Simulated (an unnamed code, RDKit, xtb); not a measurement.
# [C5H8]+: a search for the lowest isomer

Only the formula [C5H8]+ is given (charge +1, odd number of electrons). Aim: find the structure of lowest free energy at 298.15 K, then its properties.

The funnel: GFN2-xTB relaxations, single points with a density functional, relaxations at BLYP-D3(BJ)/def2-SVP, harmonic vibrations, and a last energy at a higher level. All values are calculated.

2 further runs of the same task are left out: 2 set aside as unsound or not needed.

**1. Candidates**

A program enumerates the bonding patterns with one Lewis structure each (two rings at most, one unusual centre or charged pair), with their diastereomers. O–O, O–halogen and N–halogen bonds and N–N–N chains are not drawn. That gives 66 candidates.

c019 [CH2+]/C=C\[CH]C; c020 [CH2][C@@H]1C[C@@H]1[CH2+]; c026 CC1[CH]C[CH+]1; c035 [CH2+]C/C=[C]\C; c040 CC[C]1[CH+]C1; c055 C[C]1C[CH+]C1; c071 C/C=[C]\[CH+]C; c079 [CH2+]/C=[C]\CC; c081 [CH2]C1C[CH+]C1; c090 CC1(C)[CH][CH+]1; c110 C[CH][C@@H]1[CH+]C1; c116 C[C]1[CH+]CC1; c145 [CH2+][CH]C1CC1; c151 [CH2+]/C=C/[CH]C; c167 [CH2+]/C(C)=[C]\C; c186 [CH2+]C1(C)[CH]C1; c194 [CH2+][C]1C[C@@H]1C; c221 [CH+]=C[C](C)C; c228 C[C]1C[C+]1C; c241 [CH]=CCC[CH2+]; c260 [CH2]C([CH2+])=CC; c265 [CH2+][C@@H]1[CH][C@@H]1C; c269 [CH]1[CH+]CCC1; c276 [CH2+]C/C=[C]/C; c300 C/[C+]=[C]\CC; c321 [CH+]=CC[CH]C; c370 [CH2+]C[C]1CC1; c372 C[C]1[CH+][C@@H]1C; c412 C=[C]CC[CH2+]; c465 C[CH+][C]1CC1; c466 [CH2+][C@H]1[CH][C@@H]1C; c468 [CH2+]/C(C)=[C]/C; c479 [CH2+]/[C]=C\CC; c501 [CH2+]C/[C]=C\C; c502 [CH2][C@H]1C[C@@H]1[CH2+]; c503 C/[C]=C/[CH+]C; c506 C=[C]C[CH+]C; c535 [CH]=C(C)C[CH2+]; c541 [CH+]=CC([CH2])C; c555 [CH2]C1([CH2+])CC1; and 26 more.

Candidates are built by distance geometry, with a force field where one applies, in up to four conformers (letters a to d).

**2. Search with GFN2-xTB**

All 99 starts are relaxed the same way. One of them, c651b (enumerated, embedded by distance geometry and MMFF94), in full:

start.xyz reads:

```xyz
13
c651b
C     -2.618616     0.807047     1.422302
C     -1.887220     1.761514     0.904682
C     -0.485198     1.874074     0.991537
C      0.406962     0.859783     1.690126
C      0.963610    -0.197510     0.686084
H     -3.155876     0.005549     1.805392
H     -2.383164     2.535293     0.387918
H      0.030461     2.688680     0.483343
H     -0.183675     0.361594     2.507471
H      1.267734     1.386844     2.156109
H      1.539189     0.258245    -0.097352
H      0.103256    -0.727197     0.272956
H      1.591855    -0.895247     1.239386
```

Run with:

```bash
$ xtb start.xyz --gfn 2 --opt --chrg 1 --uhf 1
```

Standard output, cut to the lines that bear on the results:

```text
* xtb version 6.7.1
[...]
          :  # basis functions                  28          :
[...]
          :  # electrons                        27          :
[...]
          :  Hamiltonian                  GFN2-xTB          :
[...]
          :  net charge                          1          :
          :  unpaired electrons                  1          :
[...]
   *** convergence criteria satisfied after 16 iterations ***
[...]
   *** GEOMETRY OPTIMIZATION CONVERGED AFTER 59 ITERATIONS ***
[...]
   *** convergence criteria satisfied after 3 iterations ***
[...]
         ::                     SUMMARY                     ::
         :::::::::::::::::::::::::::::::::::::::::::::::::::::
         :: total energy             -14.159991527450 Eh    ::
         :: gradient norm              0.000603345075 Eh/a0 ::
         :: HOMO-LUMO gap              0.326321496940 eV    ::
         ::.................................................::
         :: SCC energy               -14.425484468554 Eh    ::
         :: -> isotropic ES            0.097954132779 Eh    ::
         :: -> anisotropic ES         -0.018509928984 Eh    ::
         :: -> anisotropic XC          0.017823462710 Eh    ::
         :: -> dispersion             -0.005271293474 Eh    ::
         :: repulsion energy           0.265492941105 Eh    ::
         :: add. restraining           0.000000000000 Eh    ::
         :: total charge               1.000000000000 e     ::
         :::::::::::::::::::::::::::::::::::::::::::::::::::::
[...]
        14        0.9982           -0.5548049             -15.0970 (HOMO)
        15        0.0018           -0.5428128             -14.7707 (LUMO)
[...]
          | TOTAL ENERGY              -14.159991527450 Eh   |
          | GRADIENT NORM               0.000603345075 Eh/α |
          | HOMO-LUMO GAP               0.326321496940 eV   |
           -------------------------------------------------
[...]
```

**3. What the search left**

99 of the 99 relaxations converged; 32 ended on a minimum already found. 67 distinct structures remain, the lowest 22 here:

```tsv
label	start	SMILES after	spin	energy (kcal/mol)	note
c269a	drawn	[CH]1[CH+]CCC1	doublet	0.0	
c116a	drawn	C[C]1[CH+]CC1	doublet	21.9	
c151a	drawn	[CH2+]/C=C/[CH]C	doublet	22.5	
c633a	drawn	[CH2+][C]1CCC1	doublet	23.1	
c763a	drawn	[CH]1C[CH+]CC1	doublet	23.8	
c466a	drawn	[CH2][CH][CH][CH][CH3] ‡	doublet	25.2	bonds changed
c151b	drawn	[CH2+]/C=C/[CH]C	doublet	25.8	
c920a	drawn	[CH2]1[CH2][CH]2[CH2][CH]12 ‡	doublet	25.9	bonds changed
c933a	drawn	[CH2+][C]=C(C)C	doublet	26.1	
c019b	drawn	[CH2+]/C=C\[CH]C	doublet	27.1	
c186b	drawn	[CH3][C]12[CH2][CH]1[CH2]2 ‡	doublet	27.9	bonds changed
c071a	drawn	C/C=[C]\[CH+]C	doublet	28.4	
c300a	drawn	C/[C+]=[C]\CC	doublet	30.2	
c145a	drawn	[CH2+][CH]C1CC1	doublet	30.6	
c228a	drawn	C[C]1C[C+]1C	doublet	31.6	
c465a	drawn	C[CH+][C]1CC1	doublet	31.6	
c564b	drawn	[CH2]C(C)=C[CH2+]	doublet	31.6	
c652a	drawn	[CH2]C(C)=C[CH2+]	doublet	31.9	bonds changed
c506a	drawn	[CH2+][C]1C[C@@H]1C	doublet	34.3	bonds changed
c479b	drawn	[CH2+]/[C]=C\CC	doublet	34.8	
c479a	drawn	[CH2+]/[C]=C\CC	doublet	35.0	
c860b	drawn	CC1[CH][CH+]C1	doublet	35.7
```

‡ marks the bonded skeleton alone, with all bonds drawn single: no Lewis structure was assigned that passes a check against the bond lengths.

GFN2-xTB has no spin polarisation, so it can't rank spin states and is rough for open shells.

**4. Screening with a density functional**

A choice of the minima (the low ones first, few conformers of a pattern, up to a cap) and the lowest that fell apart get a single point at r2SCAN-D4/def2-SVP on the tight-binding geometry, and one at HF/STO-3G for comparison. Within 40 kcal/mol but not screened, among others: c564b, c652a, c506a, c479b, c479a, c860b, c860a, c265a, c555a, c790a. The first, c269a:

input.yaml reads:

```yaml
crystal:
  periodic: [false, false, false]
  atoms:
    - symbol: C
      position_ang: [-0.670755, 0.824078, 0.024734]
    - symbol: C
      position_ang: [-0.949286, -0.473245, 0.349722]
    - symbol: C
      position_ang: [-0.404613, -1.395599, -0.645075]
    - symbol: C
      position_ang: [0.285341, -0.530213, -1.690090]
    - symbol: C
      position_ang: [0.091247, 0.904670, -1.220621]
    - symbol: H
      position_ang: [-0.962414, 1.689678, 0.595776]
    - symbol: H
      position_ang: [-1.496821, -0.797978, 1.218600]
    - symbol: H
      position_ang: [0.266382, -2.132132, -0.177544]
    - symbol: H
      position_ang: [-1.192501, -2.039970, -1.063130]
    - symbol: H
      position_ang: [-0.134121, -0.689505, -2.687795]
    - symbol: H
      position_ang: [1.345691, -0.782680, -1.785942]
    - symbol: H
      position_ang: [1.037991, 1.446032, -1.071702]
    - symbol: H
      position_ang: [-0.420500, 1.540358, -1.959591]
basis:
  gaussian:
    orbitals: def2-SVP
hamiltonian:
  xc: r2scan
  dispersion: d4
scf:
  lower_state_search: "off"
magnetization:
  spin_polarized: true
  initial_magnetization: 1
total_charge: 1
```

Run with:

```bash
$ dft run input.yaml --threads 2 --pin off --max-ram 4350MiB --events-out events.jsonl --progress --plain --runs-dir runs
```

Standard output, cut to the lines that bear on the results:

```text
Warning: RAYON_NUM_THREADS=2 ignored (pool sized by the plan → 2); use --threads N
Functional definition: r2SCAN
  name "r2SCAN"
[...]
1254 factors; their error is unknown
[...]
mean field -5299.12715064 eV, -194.7393309087 hartree, gradient 3.1e-6 eV, S^2 0.753237; 0 other end points of the search recorded, 0 dependent functions left out
reference -5299.12716096 eV, -194.7393312877 hartree; 19, 18 occupied and 91, 92 virtual orbitals, 1254 factors
Total energy: -5299.18111335 eV, -194.7413140016 hartree
Checks for a lower state left out: stability, starts, cluster_reference, orbital_swaps, neighbouring_geometries, increment
```

Run time: 3.9 s. Hardware: 2 threads of Arm Neoverse V1, shared host.

Relative energies in kcal/mol, each column from its lowest structure that stays in one piece:

```tsv
label	SMILES	spin	GFN2-xTB	HF/STO-3G	r2SCAN-D4/def2-SVP
c269a	[CH]1[CH+]CCC1	doublet	0.0	0.0	0.0
c151a	[CH2+]/C=C/[CH]C	doublet	22.5	17.8	0.8
c151b	[CH2+]/C=C/[CH]C	doublet	25.8	20.2	4.4
c466a	[CH2][CH][CH][CH][CH3] ‡	doublet	25.2	21.1	4.5
c019b	[CH2+]/C=C\[CH]C	doublet	27.1	29.6	10.2
c145a	[CH2+][CH]C1CC1	doublet	30.6	35.6	16.4
c116a	C[C]1[CH+]CC1	doublet	21.9	19.4	17.9
c763a	[CH]1C[CH+]CC1	doublet	23.8	24.1	20.4
c071a	C/C=[C]\[CH+]C	doublet	28.4	40.5	21.2
c186b	[CH3][C]12[CH2][CH]1[CH2]2 ‡	doublet	27.9	37.4	21.5
c933a	[CH2+][C]=C(C)C	doublet	26.1	42.5	21.9
c633a	[CH2+][C]1CCC1	doublet	23.1	25.6	26.2
c920a	[CH2]1[CH2][CH]2[CH2][CH]12 ‡	doublet	25.9	30.3	26.3
c228a	C[C]1C[C+]1C	doublet	31.6	47.5	26.8
c465a	C[CH+][C]1CC1	doublet	31.6	45.8	29.1
c300a	C/[C+]=[C]\CC	doublet	30.2	50.0	34.7
```

‡ marks the bonded skeleton alone, with all bonds drawn single: no Lewis structure was assigned that passes a check against the bond lengths.

Measured from c269a, GFN2-xTB misplaces c151a by 22 kcal/mol against r2SCAN-D4/def2-SVP, so minima dropped on its energies alone could hide the lowest isomer.

**5. Relaxing the best candidates**

6 candidates are relaxed at BLYP-D3(BJ)/def2-SVP (chosen among the lowest in one piece). The first, c269a:

input.yaml reads:

```yaml
basis:
  gaussian:
    orbitals: def2-SVP
crystal:
  periodic: [false, false, false]
  atoms:
    - {symbol: C, position_ang: [-0.670755, 0.824078, 0.024734]}
    - {symbol: C, position_ang: [-0.949286, -0.473245, 0.349722]}
    - {symbol: C, position_ang: [-0.404613, -1.395599, -0.645075]}
    - {symbol: C, position_ang: [0.285341, -0.530213, -1.690090]}
    - {symbol: C, position_ang: [0.091247, 0.904670, -1.220621]}
    - {symbol: H, position_ang: [-0.962414, 1.689678, 0.595776]}
    - {symbol: H, position_ang: [-1.496821, -0.797978, 1.218600]}
    - {symbol: H, position_ang: [0.266382, -2.132132, -0.177544]}
    - {symbol: H, position_ang: [-1.192501, -2.039970, -1.063130]}
    - {symbol: H, position_ang: [-0.134121, -0.689505, -2.687795]}
    - {symbol: H, position_ang: [1.345691, -0.782680, -1.785942]}
    - {symbol: H, position_ang: [1.037991, 1.446032, -1.071702]}
    - {symbol: H, position_ang: [-0.420500, 1.540358, -1.959591]}
total_charge: 1
magnetization:
  spin_polarized: true
  initial_magnetization: 1
hamiltonian:
  xc: {name: BLYP}
  dispersion: d3bj
relax:
  f_tol: 0.003
```

Run with:

```bash
$ dft run input.yaml --threads 2 --pin off --max-ram 4350MiB --events-out events.jsonl --progress --plain --runs-dir runs
```

Standard output, cut to the lines that bear on the results:

```text
Warning: RAYON_NUM_THREADS=2 ignored (pool sized by the plan → 2); use --threads N
[...]
Functional definition: BLYP
  name "BLYP"
[...]
1254 factors; their error is unknown
[...]
mean field -5299.41686475 eV, -194.7499777058 hartree, gradient 2.3e-5 eV, S^2 0.751287; 0 other end points of the search recorded, 0 dependent functions left out
[...]
reference -5299.41721620 eV, -194.7499906212 hartree; 19, 18 occupied and 91, 92 virtual orbitals, 1254 factors
[...]
Atom 8 at    -1.210655    -2.086755    -1.047533 Å, force     0.000044    -0.000020    -0.000056 eV/Å
Atom 9 at    -0.130133    -0.699287    -2.723895 Å, force    -0.000029    -0.000023     0.000071 eV/Å
Atom 10 at     1.375634    -0.794748    -1.808300 Å, force    -0.000083     0.000096     0.000054 eV/Å
Atom 11 at     1.048881     1.498893    -1.076619 Å, force    -0.000040    -0.000059     0.000000 eV/Å
Atom 12 at    -0.418016     1.591565    -1.967681 Å, force     0.000057    -0.000055    -0.000027 eV/Å
Dipole moment:    -0.095985     0.061768     0.164240 e Å
```

It took 21 s on 2 threads of Arm Neoverse V1, shared host.

Energy change by step (eV): 0.0000, -0.1349, -0.1490, -0.1508, -0.1509, -0.1509.

After the run. Bond lengths: C1–C2 1.413 Å, C2–C3 1.473 Å, C3–C4 1.548 Å, C1–C5 1.473 Å, C4–C5 1.548 Å, C1–H6 1.101 Å, C2–H7 1.101 Å, C3–H8 1.125 Å, C3–H9 1.125 Å, C4–H10 1.109 Å, C4–H11 1.109 Å, C5–H12 1.125 Å, C5–H13 1.125 Å. Some angles: C1–C2–C3 110.7°, C2–C1–C5 110.7°, C2–C3–C4 106.8°, C3–C4–C5 104.9°, C1–C5–C4 106.8°, C1–C2–H7 124.6°, C3–C2–H7 124.7°, C2–C1–H6 124.6°, C5–C1–H6 124.7°, C2–C3–H8 110.4°.

**6. Ranking at BLYP-D3(BJ)/def2-SVP**

```tsv
label	spin	r2SCAN-D4/def2-SVP (kcal/mol)	BLYP-D3(BJ)/def2-SVP, relaxed (kcal/mol)	time
c151a	doublet	0.8	0.0	20 s
c151b	doublet	4.4	1.7	64 s
c466a	doublet	4.5	3.3	26 s
c269a	doublet	0.0	3.7	21 s
c019b	doublet	10.2	7.2	32 s
c145a	doublet	16.4	19.0	24 s
```

c151a: Bond lengths: C1–C2 1.395 Å, C2–C3 1.419 Å, C3–C4 1.408 Å, C4–C5 1.469 Å, C1–H6 1.101 Å, C1–H7 1.102 Å, C2–H8 1.103 Å, C3–H9 1.103 Å, C4–H10 1.105 Å, C5–H11 1.118 Å, C5–H12 1.118 Å, C5–H13 1.104 Å. Some angles: C1–C2–C3 122.3°, C2–C3–C4 122.2°, C3–C4–C5 125.1°, C1–C2–H8 119.0°, C3–C2–H8 118.6°, C2–C1–H6 121.1°, C2–C1–H7 121.1°, C2–C3–H9 119.0°, C4–C3–H9 118.8°, C3–C4–H10 117.4°.

c151b: Bond lengths: C1–C2 1.394 Å, C2–C3 1.419 Å, C3–C4 1.413 Å, C4–C5 1.471 Å, C1–H6 1.101 Å, C1–H7 1.102 Å, C2–H8 1.101 Å, C3–H9 1.102 Å, C4–H10 1.104 Å, C5–H11 1.118 Å, C5–H12 1.118 Å, C5–H13 1.103 Å. Some angles: C1–C2–C3 121.7°, C2–C3–C4 125.0°, C3–C4–C5 127.9°, C1–C2–H8 118.7°, C3–C2–H8 119.7°, C2–C1–H6 121.1°, C2–C1–H7 121.1°, C2–C3–H9 117.8°, C4–C3–H9 117.2°, C3–C4–H10 115.9°.

c466a: Bond lengths: C1–C2 1.394 Å, C2–C3 1.428 Å, C3–C4 1.407 Å, C4–C5 1.469 Å, C1–H6 1.101 Å, C1–H7 1.101 Å, C2–H8 1.102 Å, C3–H9 1.102 Å, C4–H10 1.104 Å, C5–H11 1.118 Å, C5–H12 1.104 Å, C5–H13 1.119 Å. Some angles: C1–C2–C3 126.1°, C2–C3–C4 125.8°, C3–C4–C5 124.4°, C1–C2–H8 117.6°, C3–C2–H8 116.3°, C2–C1–H6 120.3°, C2–C1–H7 122.9°, C2–C3–H9 116.8°, C4–C3–H9 117.5°, C3–C4–H10 118.9°.

c269a: Bond lengths: C1–C2 1.413 Å, C2–C3 1.473 Å, C3–C4 1.548 Å, C1–C5 1.473 Å, C4–C5 1.548 Å, C1–H6 1.101 Å, C2–H7 1.101 Å, C3–H8 1.125 Å, C3–H9 1.125 Å, C4–H10 1.109 Å, C4–H11 1.109 Å, C5–H12 1.125 Å, C5–H13 1.125 Å. Some angles: C1–C2–C3 110.7°, C2–C1–C5 110.7°, C2–C3–C4 106.8°, C3–C4–C5 104.9°, C1–C5–C4 106.8°, C1–C2–H7 124.6°, C3–C2–H7 124.7°, C2–C1–H6 124.6°, C5–C1–H6 124.7°, C2–C3–H8 110.4°.

**7. Vibrations and thermal terms**

The lowest few in one piece go on as finalists (c019b, c145a drop out). Harmonic vibrations at BLYP-D3(BJ)/def2-SVP test each finalist and give the zero-point energy and the thermal terms. The first, c151a:

input.yaml reads:

```yaml
crystal:
  periodic: [false, false, false]
  atoms:
    - symbol: C
      position_ang: [0.924285, -1.704118, 2.344570]
    - symbol: C
      position_ang: [-0.029589, -1.381157, 1.379105]
    - symbol: C
      position_ang: [0.325676, -0.909981, 0.088955]
    - symbol: C
      position_ang: [-0.639247, -0.585133, -0.883709]
    - symbol: C
      position_ang: [-0.342730, -0.093805, -2.235666]
    - symbol: H
      position_ang: [0.625973, -2.068211, 3.339545]
    - symbol: H
      position_ang: [2.001870, -1.603348, 2.136791]
    - symbol: H
      position_ang: [-1.098804, -1.494936, 1.623797]
    - symbol: H
      position_ang: [1.393667, -0.793901, -0.161839]
    - symbol: H
      position_ang: [-1.702410, -0.709962, -0.607961]
    - symbol: H
      position_ang: [-0.827880, -0.762634, -2.989493]
    - symbol: H
      position_ang: [-0.870563, 0.877869, -2.403161]
    - symbol: H
      position_ang: [0.733811, 0.013238, -2.457491]
basis:
  gaussian:
    orbitals: def2-SVP
total_charge: 1
magnetization:
  spin_polarized: true
  initial_magnetization: 1
hamiltonian:
  xc: {name: BLYP}
  dispersion: d3bj
scf:
  lower_state_search: off
phonons: {}
```

Run with:

```bash
$ dft run input.yaml --threads 2 --pin off --max-ram 4350MiB --events-out events.jsonl --progress --plain --runs-dir runs
```

Standard output, cut to the lines that bear on the results:

```text
Warning: RAYON_NUM_THREADS=2 ignored (pool sized by the plan → 2); use --threads N
[... 2 set-up lines as earlier in the session ...]
[...]
1254 factors; their error is unknown
[...]
mean field -5299.79862575 eV, -194.7640071638 hartree, gradient 5.6e-6 eV, S^2 0.755777; 0 other end points of the search recorded, 0 dependent functions left out
[...]
reference -5299.79899065 eV, -194.7640205736 hartree; 19, 18 occupied and 91, 92 virtual orbitals, 1254 factors
[...]
Atom 12 at     0.733811     0.013238    -2.457491 Å, force     0.000029    -0.000144     0.000244 eV/Å
Dipole moment:    -0.016212    -0.039322     0.107818 e Å
Vibrations: 123.85 171.13 197.04 248.51 444.39 469.72 485.58 777.82 877.68 878.94 962.99 977.96 982.98 998.26 1130.43 1225.61 1243.28 1245.98 1263.50 1284.35 1349.78 1373.16 1429.24 1488.20 1597.19 2900.53 2926.19 3068.57 3070.83 3084.97 3088.88 3097.15 3183.95 cm⁻¹, zero-point energy 2.953842 eV
Checks for a lower state left out: stability, starts, cluster_reference, orbital_swaps, neighbouring_geometries, increment
```

It took 2.1 min on 2 threads of Arm Neoverse V1, shared host.

**8. Zero-point energy and free-energy terms**

At 298.15 K and 1 atm, ideal gas, rigid rotor and harmonic oscillator:

```tsv
label	SMILES	spin	point group	lowest mode (cm⁻¹)	zero-point (kcal/mol)	G − E (kcal/mol)
c151a	[CH2+]/C=C/[CH]C	doublet	Cs	124	68.1	49.4
c151b	[CH2+]/C=C/[CH]C	doublet	Cs	135	68.3	49.6
c466a	[CH2][CH][CH][CH][CH3] ‡	doublet	Cs	125	68.1	49.3
c269a	[CH]1[CH+]CCC1	doublet	C2v	71	68.1	50.4
```

‡ marks the bonded skeleton alone, with all bonds drawn single: no Lewis structure was assigned that passes a check against the bond lengths.

**9. Last filter: a higher level**

Each finalist gets a single point at CCSD(T)/def2-SVP + MP2/def2-TZVPP - MP2/def2-SVP.

c151a, CCSD(T)/def2-SVP:

Edit input.yaml of step 7 so:

```diff
@@ -30,13 +30,6 @@
 basis:
-  gaussian:
-    orbitals: def2-SVP
+  gaussian: {orbitals: def2-SVP}
 total_charge: 1
-magnetization:
-  spin_polarized: true
-  initial_magnetization: 1
-hamiltonian:
-  xc: {name: BLYP}
-  dispersion: d3bj
-scf:
-  lower_state_search: off
-phonons: {}
+magnetization: {spin_polarized: true, initial_magnetization: 1}
+correlation: {method: ccsd_t, frozen_orbitals: {H: 0, C: 1}}
+scf: {omitted_lower_state_checks: [cluster_reference]}
```

Run with:

```bash
$ dft run input.yaml --threads 2 --pin off --max-ram 4350MiB --events-out events.jsonl --progress --plain --runs-dir runs
```

Standard output, cut to the lines that bear on the results:

```text
Warning: RAYON_NUM_THREADS=2 ignored (pool sized by the plan → 2); use --threads N
Functional definition: HF
  name "HF"
[...]
1148 factors; integrals over basis functions are off by at most 1.3e-3 eV
[...]
mean field -5267.03110086 eV, -193.5598228346 hartree, gradient 2.9e-6 eV, S^2 0.895539; 0 other end points of the search recorded, 0 dependent functions left out
5 core orbitals not correlated: weight in the atoms' cores, before any rotation towards them, 1.000 or more for the frozen orbitals, at most 0.000 for the correlated occupied ones
reference -5267.03110086 eV, -193.5598228346 hartree; 14, 13 occupied and 91, 92 virtual orbitals, 1148 factors
second order -17.03595944 eV of doubles, -0.00000000 eV of singles
cycle   1  -18.14094073 eV  change    -1.1e0 eV  update   1.1e-1
[...]
cycle  13  -18.83508550 eV  change   -8.6e-6 eV  update   1.4e-5
perturbative correction -0.67311390 eV, -0.0247364797 hartree
Total energy: -5286.53930025 eV, -194.2767359393 hartree
Checks for a lower state left out: cluster_reference
```

Run time: 44 s. Hardware: 2 threads of Arm Neoverse V1, shared host; peak memory 1.2 GiB.

**10. c151a at MP2/def2-TZVPP**

input.yaml reads:

```yaml
crystal:
  periodic: [false, false, false]
  atoms:
    - {symbol: C, position_ang: [0.924285, -1.704118, 2.344570]}
    - {symbol: C, position_ang: [-0.029589, -1.381157, 1.379105]}
    - {symbol: C, position_ang: [0.325676, -0.909981, 0.088955]}
    - {symbol: C, position_ang: [-0.639247, -0.585133, -0.883709]}
    - {symbol: C, position_ang: [-0.342730, -0.093805, -2.235666]}
    - {symbol: H, position_ang: [0.625973, -2.068211, 3.339545]}
    - {symbol: H, position_ang: [2.001870, -1.603348, 2.136791]}
    - {symbol: H, position_ang: [-1.098804, -1.494936, 1.623797]}
    - {symbol: H, position_ang: [1.393667, -0.793901, -0.161839]}
    - {symbol: H, position_ang: [-1.702410, -0.709962, -0.607961]}
    - {symbol: H, position_ang: [-0.827880, -0.762634, -2.989493]}
    - {symbol: H, position_ang: [-0.870563, 0.877869, -2.403161]}
    - {symbol: H, position_ang: [0.733811, 0.013238, -2.457491]}
basis:
  gaussian:
    orbitals: def2-TZVPP
total_charge: 1
magnetization:
  spin_polarized: true
  initial_magnetization: 1
correlation:
  method: mp2
  frozen_orbitals: {H: 0, C: 1}
```

Run with:

```bash
$ dft run input.yaml --threads 2 --pin off --max-ram 4350MiB --events-out events.jsonl --progress --plain --runs-dir runs
```

Standard output, cut to the lines that bear on the results:

```text
Warning: RAYON_NUM_THREADS=2 ignored (pool sized by the plan → 2); use --threads N
[... 2 set-up lines as earlier in the session ...]
[...]
1566 factors; integrals over basis functions are off by at most 1.1e-3 eV
[...]
mean field -5272.84214568 eV, -193.7733747930 hartree, gradient 2.1e-6 eV, S^2 0.905674; 0 other end points of the search recorded, 0 dependent functions left out
5 core orbitals not correlated: weight in the atoms' cores, before any rotation towards them, 1.000 or more for the frozen orbitals, at most 0.000 for the correlated occupied ones
reference -5272.84214568 eV, -193.7733747930 hartree; 14, 13 occupied and 248, 249 virtual orbitals, 1566 factors
second order -20.68295304 eV of doubles, -0.00000000 eV of singles
Total energy: -5293.52509872 eV, -194.5334592976 hartree
```

Wall time 9.9 s (2 threads of Arm Neoverse V1, shared host); peak memory 0.72 GiB.

[end of part 1 of 2]
